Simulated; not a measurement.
Results of r²SCAN+rVV10 (plane waves, PAW) for chalcopyrite CdSnP2.

Run with plane-wave cutoff 560 eV, 8×8×8 k mesh, Fermi–Dirac smearing 0.01 eV, scalar-relativistic PAW data made under PBE.

On both sides of the equilibrium volume: at 24.721 Å³/atom the pressure is 1.41 GPa and the direct gap at Γ 0.911 eV; at 25.730 Å³/atom they are -1.29 GPa and 0.716 eV. The fitted bulk modulus is 67.5 GPa.

Work out the volume deformation potential of this gap and its pressure coefficient, in two ways.

a_V = dE_g/d ln V = (0.716 − 0.911)/ln(25.730/24.721) = -4.87 eV. Since dP = −B d ln V, dE_g/dP = −a_V/B = 72 meV/GPa. Straight from the pressures: (0.911 − 0.716)/(1.41 − (-1.29)) = 72 meV/GPa. At this level and over this range the gap at Γ widens under pressure.

Spin–orbit coupling is not included.

Note: the relaxation could not lower the start's symmetry, so the cell can be a saddle point above a distorted one; the bulk modulus comes from volumes at which shape and atoms were relaxed.
